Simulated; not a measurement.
**Structure relaxation of MgPd**

Method: DFT PBE, scalar-relativistic, plane waves, PAW. Cutoff 420 eV, Γ-centred k mesh, Gaussian smearing, no spin polarisation in the final step.

The start puts MgPd on the CrB structure type (Cmcm, No. 63), with Mg in place of Cr, Pd in place of B, at a guessed volume.

```
CELL_PARAMETERS angstrom
1.81162 -4.78000 0.00000
1.81162 4.78000 0.00000
0.00000 0.00000 3.59877
ATOMIC_POSITIONS crystal
Mg 0.85400 0.14600 0.75000
Mg 0.14600 0.85400 0.25000
Pd 0.55000 0.45000 0.75000
Pd 0.45000 0.55000 0.25000
```

Cell and atoms relax at zero pressure; the relaxation can't lower the symmetry of the start. After a coarse first stage the cell is made exact in the group found at 0.06 Å.

The zero of energy is the elements' standard structures at the same level; no fitted shifts are applied.

Question: What does it relax into?

Answer: It keeps Cmcm (No. 63), but not the shape of the type it started on. Conventional cell: a = 2.989 Å, b = 10.089 Å, c = 4.512 Å. Around Mg lie 7 Pd at 2.70–2.78 Å and 2 Mg at 2.99 Å; around Pd lie 7 Mg at 2.70–2.78 Å and 4 Pd at 2.88–2.99 Å.

```cif
data_structure
_symmetry_space_group_name_H-M 'Cmcm'
_symmetry_Int_Tables_number 63
_cell_length_a 2.9890
_cell_length_b 10.0893
_cell_length_c 4.5121
_cell_angle_alpha 90.000
_cell_angle_beta 90.000
_cell_angle_gamma 90.000
_cell_volume 136.07
loop_
_atom_site_label
_atom_site_type_symbol
_atom_site_symmetry_multiplicity
_atom_site_Wyckoff_symbol
_atom_site_fract_x
_atom_site_fract_y
_atom_site_fract_z
_atom_site_occupancy
Mg1 Mg 4 c 0.50000 0.64441 0.75000 1
Pd1 Pd 4 c 0.50000 0.91164 0.75000 1
```

Question: What are its volume, energy, density and gap?

Answer: The volume per atom is 17.01 Å³ and the density is 6.38 g/cm³. The energy over the elements is -0.61 eV/atom and the gap on the 16×16×10 mesh is 0 eV (a metal).

The final run used a 16×16×10 mesh on its 4-atom cell and 0.10 eV smearing. The k mesh leaves about 4 meV/atom of noise in metals. Symmetry constrained the relaxation, so the result can be a saddle point.

Cost: 3 runs of about 5.2 core-minutes in all, on Arm Neoverse V1 (shared hosts).